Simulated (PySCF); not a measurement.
The group X on formyl-X is varied. Isolated molecules, 0 K electronic values unless said otherwise. One relaxed conformer stands for each flexible species; it need not be the lowest. Strings in code marks are SMILES.

Calculation: M06-2X/def2-TZVP // B3LYP-D3(BJ)/def2-TZVP (PySCF). All candidates: neutral, multiplicity 1. Delta-SCF ions had no search for a lower state. Excitations are Tamm–Dancoff values on a coarser integration grid. The basis has no diffuse functions, so Rydberg states are missing or too high.

```yaml
S1 excitation (TDA): 4.10 eV
HOMO–LUMO gap: 9.38 eV
vertical ionisation energy (Delta-SCF): 10.07 eV
```

Q: Say which member has these values.
(A) `CCC=O` (C–C–C–O torsion 124°)
(B) `C=O`
(C) `O=CO` (O–C–O–H torsion 0°)
(D) `CC(C)C=O` (C–C–C–O torsion 119°)

A: A, `CCC=O` (C–C–C–O torsion 124°). The others give `O=CO` (O–C–O–H torsion 0°): 5.74 eV, 11.27 eV, 11.59 eV; `CC(C)C=O` (C–C–C–O torsion 119°): 4.10 eV, 9.33 eV, 9.87 eV; `C=O`: 3.84 eV, 9.38 eV, 10.97 eV
